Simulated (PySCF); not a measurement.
Unrelated species, one level of theory. Method: PySCF 2.14.0, density-fitted response routines, TDDFT wB97X-D/def2-SVPD, vertical, gas phase, core orbitals frozen in the response. Geometries: GFN2-xTB; one conformer of each isolated species. Triplets are in the Tamm–Dancoff approximation. Ions are computed without counter-ions or solvent.

Question: Rank by computed HOMO energy, highest first.
A. `CC#CC(C(=C)Cl)=O`
B. `C#C[C@H]1CCC(=O)OC1`
C. `Cc1cccc(C#[O+])c1`
D. `c1(=O)cc(C)oc(c1)C`
E. `CC#C/C=C(\C=O)OC`
F. `C=C[C@H](C#CC)C(=O)O`
G. `N#C/C=C\C#N`

Answer: E (-8.14 eV), D (-8.87 eV), F (-9.32 eV), A (-9.67 eV), B (-9.80 eV), G (-10.71 eV), C (-14.17 eV).

```csv
SMILES,HOMO (eV),f (S1),first f ≥ 0.01 (nm),S1 (eV),T1 (eV),α (au),S1 mainly
CC#C/C=C(\C=O)OC,-8.14,0.000,313,3.48,2.25,103.4,H-1→L (86%)
Cc1cc(=O)cc(C)o1,-8.87,0.000,212,4.27,3.86,89.1,H→L (96%)
C=C[C@H](C#CC)C(=O)O,-9.32,0.010,213,5.83,4.65,90.4,H-3→L (32%)
C=C(Cl)C(=O)C#CC,-9.67,0.000,249,3.69,3.26,89.9,H-1→L (73%)
C#C[C@H]1CCC(=O)OC1,-9.80,0.001,160,5.65,5.18,83.8,H→L (67%)
N#C/C=C\C#N,-10.71,0.362,223,5.57,3.24,56.3,H→L (94%)
Cc1cccc(C#[O+])c1,-14.17,0.059,306,4.05,2.85,90.8,H→L (93%)
```

H and L stand for HOMO and LUMO.

- `CC#C/C=C(\C=O)OC`: Löwdin shares by element: HOMO carbon 48% or more, oxygen 19% or more (atoms not listed hold the other 33%); LUMO carbon 55% or more, oxygen 21% or more (atoms not listed hold the other 24%).
- `Cc1cc(=O)cc(C)o1`: Löwdin shares by element: HOMO oxygen 67% or more, carbon 28% or more; LUMO carbon 47% or more, oxygen 20% or more (atoms not listed hold the other 32%).
- `C=C[C@H](C#CC)C(=O)O`: Löwdin shares by element: HOMO carbon 78% or more (atoms not listed hold the other 22%); LUMO carbon 36% or more, oxygen 32% (atoms not listed hold the other 32%).
- `C=C(Cl)C(=O)C#CC`: Löwdin shares by element: HOMO (one of a set within 0.03 eV) carbon 50% or more, chlorine 34%, oxygen 8%; LUMO carbon 50% or more, oxygen 21% (atoms not listed hold the other 29%).
- `C#C[C@H]1CCC(=O)OC1`: Löwdin shares by element: HOMO oxygen 71%, carbon 19% or more; LUMO carbon 34% or more, oxygen 25% (atoms not listed hold the other 40%).
- `N#C/C=C\C#N`: Löwdin shares by element: HOMO carbon 41% or more, nitrogen 34% (atoms not listed hold the other 25%); LUMO carbon 51% or more, nitrogen 24% (atoms not listed hold the other 25%).
- `Cc1cccc(C#[O+])c1`: Löwdin shares by element: HOMO carbon 67% or more (atoms not listed hold the other 33%); LUMO carbon 50% or more, oxygen 16% (atoms not listed hold the other 34%).

Cost: 7 timed runs behind this (TDDFT wB97X-D/def2-SVPD; inputs of 8 to 17 atoms) took 15 s to 4.2 min of wall time each (median 61 s), on one thread of various Arm Neoverse and Intel Xeon processors (where recorded). Some hosts were shared, so the times are rough.
